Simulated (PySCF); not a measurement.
# PH3 (phosphine): CCSD(T)/def2-TZVPD

Aim: the vertical singlet–triplet gap of PH3 (phosphine) at CCSD(T)/def2-TZVPD, from 2 runs. Input form: a Python script.

The calculation is run with PySCF 2.14.0.

## Step 1: Starting point

The species is PH3 (4 atoms), meant as a singlet with charge 0. As SMILES, `P`. Geometry: relaxed at PBE0-D4/def2-TZVP.

Bond lengths: P1–H2 1.420 Å, P1–H3 1.420 Å, P1–H4 1.420 Å. Angles: H2–P1–H3 93.1°, H2–P1–H4 93.1°, H3–P1–H4 93.1°.

## Step 2: A single-point energy at CCSD(T)/def2-TZVPD

Contents of input.xyz:

```xyz
4

P      0.346000    -0.326500    -0.332800
H      0.630900    -0.034000     1.027000
H     -1.005500    -0.663000    -0.057200
H      0.028700     1.023500    -0.636900
```

Contents of job.py:

```python
from pyscf import gto, cc

mol = gto.M(
    atom='input.xyz',
    basis='def2-tzvpd',
    spin=0,
    charge=0,
    max_memory=1860,
    verbose=4,
)

myscf = mol.RHF()
myscf.conv_tol = 1e-10
myscf.kernel()
if not myscf.converged:
    myscf = myscf.newton().run(myscf.mo_coeff, myscf.mo_occ)

mycc = cc.CCSD(myscf, frozen=5)
mycc.kernel()
e_t = mycc.ccsd_t()
e_final = mycc.e_tot + e_t
print('Final energy', e_final)
```

Launch:

```bash
$ OMP_NUM_THREADS=1 python job.py
```

The program printed:

```text
PySCF version 2.14.0

[INPUT] num. atoms = 4
[INPUT] num. electrons = 18
[INPUT] charge = 0
[INPUT] spin (= nelec alpha-beta = 2S) = 0
[INPUT] symmetry False subgroup None
[INPUT] Mole.unit = angstrom
[INPUT] Symbol           X                Y                Z      unit          X                Y                Z       unit  Magmom
[INPUT]  1 P      0.346000000000  -0.326500000000  -0.332800000000 AA    0.653845239100  -0.616995579670  -0.628900854255 Bohr   0.0
[INPUT]  2 H      0.630900000000  -0.034000000000   1.027000000000 AA    1.192228211988  -0.064250688235   1.940748729928 Bohr   0.0
[INPUT]  3 H     -1.005500000000  -0.663000000000  -0.057200000000 AA   -1.900119618250  -1.252888420587  -0.108092334325 Bohr   0.0
[INPUT]  4 H      0.028700000000   1.023500000000  -0.636900000000 AA    0.054235139775   1.934134688492  -1.203566568735 Bohr   0.0

nuclear repulsion = 17.5426218499292
number of shells = 30
number of NR pGTOs = 102
number of NR cGTOs = 70
basis = def2-tzvpd
ecp = {}

******** <class 'pyscf.scf.hf.RHF'> ********
method = RHF
initial guess = minao
damping factor = 0
level_shift factor = 0
DIIS = <class 'pyscf.scf.diis.CDIIS'>
diis_start_cycle = 1
diis_space = 8
diis_damp = 0
SCF conv_tol = 1e-10
SCF conv_tol_grad = None
SCF max_cycles = 50
direct_scf = True
direct_scf_tol = 1e-13
Set gradient conv threshold to 1e-05
Initial guess from minao.
init E= -342.195384817731
  HOMO = -0.30023880677247  LUMO = 0.0595469076922281  gap/eV = 9.79027
cycle= 1 E= -342.467551388056  delta_E= -0.272  |g|= 0.164  |ddm|= 1.18
  HOMO = -0.391455514438357  LUMO = 0.0698968669750641  gap/eV = 12.55404
cycle= 2 E= -342.481321901716  delta_E= -0.0138  |g|= 0.0514  |ddm|= 0.127
  HOMO = -0.388616250043638  LUMO = 0.0734534426359783  gap/eV = 12.57356
cycle= 3 E= -342.482959751849  delta_E= -0.00164  |g|= 0.0172  |ddm|= 0.0643
  HOMO = -0.388539063325629  LUMO = 0.0736832254894715  gap/eV = 12.57771
cycle= 4 E= -342.483208078378  delta_E= -0.000248  |g|= 0.00334  |ddm|= 0.0275
  HOMO = -0.388909538677266  LUMO = 0.0735847349336343  gap/eV = 12.58511
cycle= 5 E= -342.48321878338  delta_E= -1.07e-05  |g|= 0.000573  |ddm|= 0.00851
  HOMO = -0.388975754795512  LUMO = 0.0735816418098469  gap/eV = 12.58683
cycle= 6 E= -342.483219041314  delta_E= -2.58e-07  |g|= 0.000129  |ddm|= 0.00125
  HOMO = -0.388971583421169  LUMO = 0.0735789775757745  gap/eV = 12.58664
cycle= 7 E= -342.483219052695  delta_E= -1.14e-08  |g|= 1.97e-05  |ddm|= 0.000244
  HOMO = -0.388977731589423  LUMO = 0.0735782607566353  gap/eV = 12.58679
cycle= 8 E= -342.483219052984  delta_E= -2.9e-10  |g|= 4.48e-06  |ddm|= 3.81e-05
  HOMO = -0.388976441841804  LUMO = 0.073578484750815  gap/eV = 12.58676
cycle= 9 E= -342.483219052999  delta_E= -1.43e-11  |g|= 6.85e-07  |ddm|= 9.64e-06
  HOMO = -0.388976665615015  LUMO = 0.0735784763213019  gap/eV = 12.58677
Extra cycle  E= -342.483219052996  delta_E= 2.16e-12  |g|= 2.5e-07  |ddm|= 1.85e-06
converged SCF energy = -342.483219052996

******** <class 'pyscf.cc.ccsd.CCSD'> ********
CC2 = 0
CCSD nocc = 4, nmo = 65
frozen orbitals 5
max_cycle = 50
direct = 0
conv_tol = 1e-07
conv_tol_normt = 1e-05
diis_space = 6
diis_start_cycle = 0
diis_start_energy_diff = 1e+09
Init t2, MP2 energy = -342.644157922884  E_corr(MP2) -0.160938869887821
Init E_corr(CCSD) = -0.160938869887849
cycle = 1  E_corr(CCSD) = -0.182882981096164  dE = -0.0219441112  norm(t1,t2) = 0.0424063
cycle = 2  E_corr(CCSD) = -0.188488015573222  dE = -0.00560503448  norm(t1,t2) = 0.0148862
cycle = 3  E_corr(CCSD) = -0.191109257206137  dE = -0.00262124163  norm(t1,t2) = 0.00665224
cycle = 4  E_corr(CCSD) = -0.191138324359215  dE = -2.90671531e-05  norm(t1,t2) = 0.00128628
cycle = 5  E_corr(CCSD) = -0.191063261527671  dE = 7.50628315e-05  norm(t1,t2) = 0.000485862
cycle = 6  E_corr(CCSD) = -0.191068873687542  dE = -5.61215987e-06  norm(t1,t2) = 0.000118394
cycle = 7  E_corr(CCSD) = -0.191069838978614  dE = -9.65291072e-07  norm(t1,t2) = 3.25908e-05
cycle = 8  E_corr(CCSD) = -0.191069754933909  dE = 8.40447048e-08  norm(t1,t2) = 1.1863e-05
cycle = 9  E_corr(CCSD) = -0.191069693965796  dE = 6.09681136e-08  norm(t1,t2) = 4.17025e-06
CCSD converged
E(CCSD) = -342.6742887469622  E_corr = -0.1910696939657959
CCSD(T) correction = -0.00642325386013729
Final energy -342.6807120008224
```

Wall time 5.4 s (1 thread of Arm Neoverse N1, shared host); peak memory 0.22 GiB.

## Step 3: The triplet

Contents of input.py:

```python
from pyscf import gto, cc

system = gto.Mole()
system.atom = [
    ('P', (0.346000, -0.326500, -0.332800)),
    ('H', (0.630900, -0.034000, 1.027000)),
    ('H', (-1.005500, -0.663000, -0.057200)),
    ('H', (0.028700, 1.023500, -0.636900)),
]
system.spin = 2
system.verbose = 3
system.max_memory = 1860
system.basis = 'def2-tzvpd'
system.build()

calc0 = system.UHF()
calc0.conv_tol = 1e-10
calc0.kernel()
if not calc0.converged:
    calc0 = calc0.newton().run(calc0.mo_coeff, calc0.mo_occ)

mycc = cc.CCSD(calc0, frozen=5)
mycc.kernel()
e_t = mycc.ccsd_t()
e_final = mycc.e_tot + e_t
print('E = %.10f Eh' % e_final)
```

Launch:

```bash
$ OMP_NUM_THREADS=1 python input.py
```

The program printed:

```text
WARN: HOMO 0.0595469076922281 >= LUMO -0.30023880677247

WARN: HOMO -0.129222213902736 >= LUMO -0.194542602806816

WARN: HOMO -0.118699596621139 >= LUMO -0.12351715478532

converged SCF energy = -342.251129399949  <S^2> = 2.0060141  2S+1 = 3.0040067
E(UCCSD) = -342.4232627762941  E_corr = -0.1721333763447341
UCCSD(T) correction = -0.00670837210968391
E = -342.4299711484 Eh
```

Run time: 21 s. Hardware: 1 thread of Arm Neoverse N1, shared host; peak memory 0.92 GiB.

## Step 4: Outcome

Level: CCSD(T)/def2-TZVPD, 5 core orbitals frozen.

```
                                                           quantity          value
                                              singlet: total energy  -342.68071 Eh
                      singlet: dipole moment (Hartree–Fock density)         0.65 D
                       singlet: HOMO energy (Hartree–Fock orbitals)      -10.58 eV
                       singlet: LUMO energy (Hartree–Fock orbitals)        2.00 eV
                     singlet: HOMO–LUMO gap (Hartree–Fock orbitals)       12.59 eV
               singlet: correlation energy (5 core orbitals frozen)     -197.5 mEh
                                            singlet: (T) correction      -6.42 mEh
                                             singlet: T1 diagnostic          0.014
                                              triplet: total energy  -342.42997 Eh
                      triplet: dipole moment (Hartree–Fock density)         0.26 D
triplet: HOMO energy (Hartree–Fock orbitals) (highest over α and β)       -3.20 eV
 triplet: LUMO energy (Hartree–Fock orbitals) (lowest over α and β)       -3.07 eV
               triplet: correlation energy (5 core orbitals frozen)     -178.8 mEh
                                            triplet: (T) correction      -6.71 mEh
                         triplet: ⟨S²⟩ of the reference determinant          2.006
                                             triplet: T1 diagnostic          0.026
                   vertical energy of the triplet above the singlet       6.823 eV
```

What this shows: At this shape the triplet lies 6.82 eV (157 kcal/mol) above the singlet. Mulliken charges (singlet) of the mean-field density run from -0.32 on P1 to +0.11 on H2; in a basis this large or diffuse they mean little. The triples (singlet) make up 3.3 % of the correlation energy. The triples (triplet) make up 3.8 % of the correlation energy.
